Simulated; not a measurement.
Born–Oppenheimer molecular dynamics of C5H8O (14 atoms, charge 0, multiplicity 1). It starts from a rough guess of a transition structure, not a stationary point.

The calculation used UHF/STO-3G.

| Property | Result |
| --- | --- |
| ensemble | NVE (velocity Verlet) |
| time step | 0.5 fs |
| steps asked | 150 |
| starting velocities drawn for | 1000 K |
| seed | 558193 |

Frames 0.5 fs apart, positions in Å, forces in eV/Å.

Velocities at 40.0 fs (Å/ps):

```
C -3.54 -4.56 19.32
C -2.21 1.31 -14.72
C 1.56 -8.80 -11.74
C 0.17 -0.14 -19.48
C -12.75 -6.71 33.87
O 4.96 10.46 -0.11
H 28.14 22.54 -38.49
H 50.93 -23.46 -33.73
H 52.51 30.95 13.75
H 14.94 6.33 -3.93
H -1.12 -4.18 -39.22
H 8.86 -22.50 -15.33
H -13.79 45.55 27.41
H -19.24 4.08 5.05
```

```xyz
14
Properties=species:S:1:pos:R:3:forces:R:3 time_fs=40.0 energy_less_start_eV=-1.055 T=1682
C 0.673 -0.369 0.840 -2.10 0.17 2.71
C 0.238 -1.173 -0.310 -1.64 -3.91 -1.66
C -0.280 -0.679 -1.544 1.61 1.38 1.10
C 0.223 0.618 -1.823 -0.62 1.22 -1.14
C -0.609 0.474 1.495 2.78 2.95 -1.01
O -0.926 1.573 0.557 -0.12 -1.25 0.84
H 1.577 0.281 0.729 -1.44 -0.48 0.06
H 0.861 -1.132 1.590 0.81 0.42 0.49
H 0.057 -2.256 -0.062 0.13 1.66 -0.45
H -0.920 -1.291 -2.178 0.48 0.34 -0.11
H 0.807 1.162 -1.052 -0.62 -0.76 -1.15
H -0.008 1.203 -2.734 0.09 -0.73 0.81
H 0.030 1.028 2.248 -2.06 -0.81 0.26
H -1.600 0.040 1.901 2.70 -0.18 -0.75
14
Properties=species:S:1:pos:R:3:forces:R:3 time_fs=40.5 energy_less_start_eV=-1.040 T=1673
C 0.671 -0.371 0.850 -1.56 0.79 1.77
C 0.237 -1.173 -0.318 -1.32 -3.07 -1.07
C -0.279 -0.683 -1.549 1.88 1.83 1.28
C 0.223 0.618 -1.833 -0.77 0.65 -1.04
C -0.615 0.471 1.512 3.22 3.47 -1.43
O -0.924 1.578 0.557 -0.07 -1.61 1.14
H 1.589 0.292 0.710 -2.12 -0.90 0.34
H 0.887 -1.143 1.574 0.76 0.29 0.78
H 0.084 -2.238 -0.055 -0.10 0.95 -0.50
H -0.911 -1.287 -2.180 0.19 0.03 -0.40
H 0.806 1.159 -1.073 -0.42 -0.57 -0.83
H -0.004 1.190 -2.740 -0.01 -0.51 0.46
H 0.021 1.049 2.262 -2.20 -1.10 0.10
H -1.606 0.042 1.903 2.53 -0.24 -0.60
14
Properties=species:S:1:pos:R:3:forces:R:3 time_fs=41.0 energy_less_start_eV=-1.000 T=1647
C 0.669 -0.373 0.861 -1.16 1.23 0.90
C 0.235 -1.173 -0.325 -1.01 -2.07 -0.51
C -0.277 -0.687 -1.555 2.12 2.26 1.43
C 0.223 0.618 -1.843 -0.96 -0.01 -0.93
C -0.621 0.469 1.529 3.69 3.91 -1.92
O -0.921 1.583 0.557 -0.04 -1.93 1.41
H 1.596 0.300 0.691 -2.60 -1.19 0.60
H 0.915 -1.153 1.560 0.68 0.22 0.99
H 0.110 -2.219 -0.050 -0.33 0.08 -0.49
H -0.903 -1.283 -2.183 -0.08 -0.27 -0.68
H 0.803 1.155 -1.097 -0.15 -0.32 -0.43
H 0.001 1.177 -2.746 -0.13 -0.24 0.04
H 0.006 1.068 2.277 -2.23 -1.32 0.01
H -1.606 0.043 1.903 2.19 -0.36 -0.41
14
Properties=species:S:1:pos:R:3:forces:R:3 time_fs=41.5 energy_less_start_eV=-0.938 T=1607
C 0.667 -0.375 0.871 -0.90 1.48 0.17
C 0.234 -1.174 -0.333 -0.71 -1.00 0.03
C -0.276 -0.690 -1.560 2.29 2.62 1.50
C 0.223 0.618 -1.853 -1.19 -0.73 -0.82
C -0.625 0.467 1.545 4.18 4.26 -2.48
O -0.919 1.588 0.558 -0.01 -2.20 1.64
H 1.597 0.306 0.674 -2.87 -1.34 0.82
H 0.945 -1.163 1.548 0.55 0.23 1.09
H 0.135 -2.199 -0.046 -0.53 -0.88 -0.44
H -0.895 -1.280 -2.188 -0.31 -0.52 -0.91
H 0.801 1.149 -1.121 0.18 -0.01 0.03
H 0.005 1.163 -2.752 -0.25 0.05 -0.44
H -0.014 1.084 2.291 -2.14 -1.44 0.00
H -1.601 0.044 1.902 1.72 -0.52 -0.20
14
Properties=species:S:1:pos:R:3:forces:R:3 time_fs=42.0 energy_less_start_eV=-0.865 T=1561
C 0.664 -0.377 0.881 -0.74 1.52 -0.41
C 0.232 -1.175 -0.341 -0.45 0.03 0.56
C -0.273 -0.693 -1.565 2.35 2.86 1.46
C 0.222 0.618 -1.864 -1.41 -1.40 -0.71
C -0.629 0.467 1.560 4.65 4.50 -3.09
O -0.916 1.592 0.558 0.01 -2.44 1.85
H 1.591 0.308 0.659 -2.96 -1.35 1.01
H 0.976 -1.173 1.538 0.37 0.34 1.08
H 0.159 -2.181 -0.043 -0.69 -1.80 -0.37
H -0.887 -1.279 -2.195 -0.44 -0.68 -1.04
H 0.798 1.144 -1.144 0.51 0.30 0.48
H 0.009 1.149 -2.758 -0.37 0.32 -0.90
H -0.039 1.097 2.305 -1.94 -1.47 0.07
H -1.592 0.043 1.901 1.12 -0.73 0.02
14
Properties=species:S:1:pos:R:3:forces:R:3 time_fs=42.5 energy_less_start_eV=-0.803 T=1522
C 0.661 -0.378 0.892 -0.69 1.36 -0.84
C 0.230 -1.176 -0.349 -0.24 0.84 1.11
C -0.271 -0.696 -1.569 2.28 2.97 1.28
C 0.222 0.618 -1.874 -1.61 -1.95 -0.63
C -0.632 0.467 1.576 5.05 4.62 -3.73
O -0.914 1.596 0.559 0.02 -2.63 2.03
H 1.579 0.308 0.647 -2.85 -1.24 1.13
H 1.008 -1.181 1.531 0.13 0.54 0.99
H 0.182 -2.167 -0.041 -0.79 -2.53 -0.32
H -0.881 -1.278 -2.204 -0.46 -0.73 -1.06
H 0.797 1.140 -1.167 0.81 0.58 0.87
H 0.011 1.136 -2.767 -0.47 0.54 -1.28
H -0.069 1.106 2.320 -1.65 -1.40 0.22
H -1.581 0.040 1.900 0.46 -0.96 0.23
14
Properties=species:S:1:pos:R:3:forces:R:3 time_fs=43.0 energy_less_start_eV=-0.770 T=1501
C 0.658 -0.379 0.902 -0.73 1.04 -1.11
C 0.228 -1.177 -0.356 -0.08 1.29 1.72
C -0.268 -0.697 -1.574 2.06 2.93 0.96
C 0.220 0.617 -1.885 -1.74 -2.29 -0.57
C -0.634 0.468 1.590 5.32 4.59 -4.38
O -0.912 1.599 0.561 0.04 -2.79 2.18
H 1.559 0.304 0.637 -2.57 -0.99 1.19
H 1.041 -1.189 1.527 -0.15 0.79 0.84
H 0.202 -2.160 -0.040 -0.83 -2.93 -0.34
H -0.875 -1.280 -2.216 -0.36 -0.67 -0.95
H 0.798 1.137 -1.188 1.02 0.79 1.13
H 0.013 1.125 -2.779 -0.53 0.66 -1.51
H -0.102 1.112 2.335 -1.27 -1.22 0.45
H -1.568 0.035 1.899 -0.18 -1.19 0.39
14
Properties=species:S:1:pos:R:3:forces:R:3 time_fs=43.5 energy_less_start_eV=-0.776 T=1505
C 0.655 -0.380 0.912 -0.89 0.58 -1.26
C 0.226 -1.177 -0.363 0.05 1.31 2.41
C -0.264 -0.699 -1.578 1.73 2.77 0.51
C 0.219 0.616 -1.896 -1.75 -2.36 -0.54
C -0.635 0.470 1.603 5.38 4.38 -5.01
O -0.909 1.602 0.562 0.05 -2.92 2.32
H 1.533 0.298 0.630 -2.10 -0.61 1.16
H 1.073 -1.194 1.524 -0.47 1.05 0.68
H 0.221 -2.159 -0.040 -0.85 -2.92 -0.46
H -0.871 -1.283 -2.230 -0.16 -0.51 -0.72
H 0.802 1.136 -1.206 1.09 0.87 1.21
H 0.013 1.115 -2.794 -0.53 0.67 -1.55
H -0.139 1.115 2.351 -0.83 -0.96 0.74
H -1.556 0.028 1.899 -0.71 -1.36 0.49
14
Properties=species:S:1:pos:R:3:forces:R:3 time_fs=44.0 energy_less_start_eV=-0.811 T=1526
C 0.652 -0.380 0.922 -1.19 0.03 -1.29
C 0.224 -1.177 -0.370 0.17 0.93 3.17
C -0.260 -0.699 -1.582 1.32 2.51 -0.01
C 0.217 0.615 -1.907 -1.65 -2.14 -0.52
C -0.634 0.473 1.616 5.18 3.99 -5.55
O -0.907 1.605 0.564 0.07 -3.01 2.44
H 1.502 0.290 0.626 -1.45 -0.09 1.05
H 1.104 -1.197 1.524 -0.78 1.29 0.51
H 0.237 -2.166 -0.040 -0.86 -2.52 -0.67
H -0.867 -1.288 -2.246 0.10 -0.29 -0.41
H 0.808 1.137 -1.221 0.99 0.82 1.09
H 0.012 1.106 -2.813 -0.49 0.57 -1.37
H -0.178 1.115 2.368 -0.37 -0.64 1.07
H -1.545 0.017 1.901 -1.04 -1.45 0.50
14
Properties=species:S:1:pos:R:3:forces:R:3 time_fs=44.5 energy_less_start_eV=-0.851 T=1551
C 0.648 -0.381 0.931 -1.62 -0.59 -1.23
C 0.222 -1.177 -0.376 0.29 0.27 3.94
C -0.256 -0.699 -1.586 0.89 2.21 -0.55
C 0.215 0.613 -1.918 -1.43 -1.69 -0.53
C -0.633 0.476 1.627 4.69 3.44 -5.96
O -0.904 1.607 0.566 0.08 -3.09 2.55
H 1.468 0.282 0.624 -0.65 0.54 0.84
H 1.133 -1.197 1.524 -1.07 1.47 0.38
H 0.252 -2.179 -0.042 -0.87 -1.85 -0.93
H -0.862 -1.293 -2.263 0.38 -0.05 -0.07
H 0.816 1.139 -1.234 0.76 0.65 0.81
H 0.010 1.099 -2.836 -0.41 0.39 -1.02
H -0.217 1.114 2.389 0.06 -0.31 1.38
H -1.537 0.002 1.904 -1.10 -1.39 0.40
14
Properties=species:S:1:pos:R:3:forces:R:3 time_fs=45.0 energy_less_start_eV=-0.868 T=1561
C 0.644 -0.382 0.941 -2.14 -1.22 -1.12
C 0.220 -1.177 -0.381 0.40 -0.52 4.65
C -0.252 -0.699 -1.590 0.49 1.89 -1.05
C 0.212 0.610 -1.929 -1.12 -1.08 -0.56
C -0.631 0.481 1.637 3.97 2.77 -6.16
O -0.902 1.609 0.569 0.11 -3.14 2.65
H 1.432 0.276 0.624 0.24 1.25 0.54
H 1.159 -1.193 1.525 -1.32 1.57 0.28
H 0.264 -2.196 -0.047 -0.89 -1.04 -1.19
H -0.857 -1.298 -2.280 0.63 0.18 0.26
H 0.826 1.144 -1.244 0.42 0.40 0.43
H 0.007 1.093 -2.860 -0.30 0.16 -0.55
H -0.257 1.112 2.413 0.42 -0.03 1.59
H -1.531 -0.016 1.907 -0.91 -1.19 0.22
14
Properties=species:S:1:pos:R:3:forces:R:3 time_fs=45.5 energy_less_start_eV=-0.853 T=1552
C 0.640 -0.383 0.950 -2.66 -1.75 -0.99
C 0.218 -1.178 -0.386 0.50 -1.29 5.24
C -0.247 -0.698 -1.595 0.16 1.59 -1.45
C 0.209 0.608 -1.940 -0.76 -0.40 -0.60
C -0.628 0.486 1.646 3.12 2.08 -6.10
O -0.899 1.610 0.572 0.13 -3.17 2.75
H 1.396 0.273 0.626 1.10 1.94 0.20
H 1.183 -1.186 1.527 -1.51 1.59 0.24
H 0.274 -2.215 -0.054 -0.91 -0.23 -1.41
H -0.850 -1.303 -2.296 0.83 0.37 0.55
H 0.837 1.149 -1.254 0.04 0.11 0.00
H 0.003 1.087 -2.886 -0.18 -0.08 -0.04
H -0.295 1.110 2.440 0.69 0.12 1.63
H -1.528 -0.036 1.911 -0.53 -0.86 -0.03
```

Of the whole run (75 fs, mean temperature of the second half 1535 K): The conserved energy stayed within 0.81 meV per atom of its start (net change 0.3 meV per atom), so the integration is sound. The system heated up, since it started high on the potential surface and ran downhill. A run of 0.075 ps of so small a system gives no equilibrium averages. Limits of this set-up: minimal basis.

The run took 120 s on 1 CPU thread of a shared host.
